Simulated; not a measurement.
Input (PBE/def2-TZVPD):

Input:
```yaml
crystal:
  periodic: [false, false, false]
  atoms:
    - {symbol: O, position_ang: [-0.01015087, 1.07558797, -0.21689088]}
    - {symbol: O, position_ang: [0.00927284, 0.00110539, 0.42846783]}
    - {symbol: O, position_ang: [0.00087803, -1.07669336, -0.21157695]}
basis:
  gaussian:
    orbitals: def2-TZVPD
hamiltonian:
  xc: {name: PBE}
total_charge: 1
magnetization: {spin_polarized: true, initial_magnetization: 1}
```

Output:

```
Functional definition: PBE
integrals: 0.03 GiB planned
552 factors; their error is unknown
mean field: 0.34 GiB planned
mean field evaluation 1: about -6116.3260 eV, gradient 3.0e1 eV
mean field evaluation 2: about -6112.9318 eV, gradient 4.3e1 eV
mean field evaluation 4: about -6118.9214 eV, gradient 2.1e0 eV
mean field evaluation 8: about -6118.9371 eV, gradient 3.7e-2 eV
mean field evaluation 16: about -6118.9325 eV, gradient 1.6e-4 eV
mean field evaluation 32: about -6118.3211 eV, gradient 8.8e0 eV
mean field evaluation 64: about -6118.4204 eV, gradient 6.5e0 eV
mean field -6118.93250694 eV, -224.8666220685 hartree, gradient 1.8e-6 eV, S^2 0.753533; 9 other end points of the search recorded, 0 dependent functions left out
reference -6118.93253139 eV, -224.8666229671 hartree; 12, 11 occupied and 108, 109 virtual orbitals, 552 factors
Total energy: -6118.93253139 eV, -224.8666229671 hartree
```

This state (charge 1, doublet) is run at the relaxed geometry of the species with charge 0 and multiplicity 1.
